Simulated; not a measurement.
# Reading a saddle point

A first-order saddle point of Si$_{2}$NH$_{7}$, singlet, PBE0-D4/def2-TZVP, with one imaginary mode of 1588i cm⁻¹:

Si1  (-0.637, -0.787, 0.122)
N2  (1.177, -1.322, 0.020)
H3  (0.136, -2.105, -0.410)
H4  (-0.843, -0.959, 1.594)
Si5  (-0.801, 1.528, -0.256)
H6  (1.800, -1.397, 0.817)
H7  (1.677, -1.107, -0.831)
H8  (0.104, 2.301, 0.646)
H9  (-0.415, 1.849, -1.659)
H10  (-2.198, 2.000, -0.045)
(Å)

Computed with an electronic-structure code (basis: def2-TZVPP and def2-QZVPP); correlated methods freeze the cores. Extrapolation: Hartree–Fock as exp(−7.88 √X), correlation as X^−2.97.

(1) Which contacts change along the imaginary mode, and what lies on either side? (Judge from chemistry; the calculation decides.)

(2) Which side is lower, and how far does the saddle lie above each? (An estimate is asked for; the value comes from the calculation.)

The T1 diagnostic stays at or below 0.015. The restricted Hartree–Fock reference is unstable towards an unrestricted one at one or more of these structures.

Results:

(1) The calculation gives: The step is Si₂NH₇ ([NH2][SiH2][SiH3]) → Si₂H₄ ([SiH][SiH3]) + NH₃ (still joined by a long Si–N bond), with the molecules in contact on both sides. Shortening one way: N2–H3; lengthening the same way: Si1–N2, Si1–H3.
```tsv
pair	one side (Å)	saddle (Å)	other side (Å)
N2–H3	2.60	1.37	1.01
Si1–N2	1.73	1.89	2.04
Si1–H3	1.49	1.62	2.56
```

(2) By the calculation: The side with Si1–N2, Si1–H3 short is lower by 1.426 eV; the saddle lies 3.107 eV above it and 1.681 eV above the other (CCSD(T) at an estimated basis limit (MP2 extrapolated from triple and quadruple zeta, plus CCSD(T) − MP2 in triple zeta); electronic energies).

Losses and insertions of silylenes and their heavier kin drive the gas-phase chemistry of silicon and germanium vapour deposition.

Labels in which every atom is bracketed show which atoms are joined, not bond orders.

For scale, one of the runs: CCSD(T)/def2-TZVPP, 213 basis functions, launched by `dft run in.yaml --threads 2 --pin off --events-out ev --progress --plain --max-ram 4352MiB`. Hardware: 2 CPU threads of an AMD EPYC 7R43, shared host. Wall time 46 s; peak host memory 2.8 GiB.
